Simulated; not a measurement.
# What a trial cell of YOs relaxes into

The calculation used DFT PBE, scalar-relativistic, plane waves, PAW. Cutoff 420 eV, Γ-centred k mesh, Gaussian smearing, no spin polarisation in the final step.

A relaxed cell is given with its space group left out.

```
CELL_PARAMETERS angstrom
3.29484 0.00000 0.00000
-1.64742 2.85341 0.00000
0.00000 0.00000 4.36158
ATOMIC_POSITIONS crystal
Y 0.00000 0.00000 0.00000
Os 0.66667 0.33333 0.50000
```

Formation energies are uncorrected and refer to the elements' standard structures at the same level.

Q: What space group does it have?

A: P-6m2 (No. 187). Conventional cell: a = 3.295 Å, c = 4.362 Å. Y is coordinated by 6 Os at 2.89 Å and 6 Y at 3.29 Å; around Os lie 6 Y at 2.89 Å and 6 Os at 3.29 Å.

Q: What is its formation energy per atom?

A: 0.43 eV/atom.

Q: Is it a metal?

A: Yes, bands cross the Fermi level on the 18×18×14 mesh.

The final run used a 18×18×14 mesh on its 2-atom cell and 0.10 eV smearing. For metals, differences of a few meV/atom aren't resolved. Spin–orbit coupling is left out. The cell came from a trial start, so YOs may not exist in this structure.

Cost: 3 runs of about 2.4 core-minutes in all, on Arm Neoverse V1 (shared hosts).